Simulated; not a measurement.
The input, for the program:

```yaml
crystal:
  periodic: [false, false, false]
  atoms:
    - {symbol: As, position_ang: [0.000000, 0.000000, 0.000000]}
    - {symbol: H, position_ang: [0.000000, 0.000000, 2.019000]}
basis:
  gaussian: {orbitals: 6-31G}
total_charge: 1
magnetization: {spin_polarized: false, initial_magnetization: 3}
correlation: {method: sc_nevpt2, electrons: all, active_space: {window: {electrons: 39, orbitals: 14}}}
```

```sh
$ dft run in.yaml --threads 1 --pin off --events-out ev --progress --plain --max-ram 2393MiB
```

(1) What does the program do with this input?

## Answers

(1) Stopped by an error. The input was made wrong on purpose (impossible active window), so the run isn't a sound calculation of what was asked.
```
284 factors; integrals over basis functions are off by at most 6.0e-4 eV
mean field evaluation 1: about -60790.1281 eV, gradient 8.5e0 eV
mean field evaluation 2: about -60790.1317 eV, gradient 8.5e0 eV
mean field evaluation 4: about -60790.7701 eV, gradient 1.3e0 eV
mean field evaluation 8: about -60790.8519 eV, gradient 9.0e-2 eV
mean field -60790.85208146 eV, -2234.0226084743 hartree, gradient 1.9e-6 eV, S^2 3.750000; 0 other end points of the search recorded, 0 dependent functions left out
reference -60790.85208146 eV, -2234.0226084743 hartree; 18, 15 occupied and 13, 16 virtual orbitals, 284 factors
Error: 39 electrons in 14 orbitals form no window around the highest filled level of the reference
```

Timing: the run behind this (2 atoms in its input) lasted 0.21 s of wall time on one thread of Intel Xeon 6975P-C. The host was shared, so the time is rough. The program was a development build.
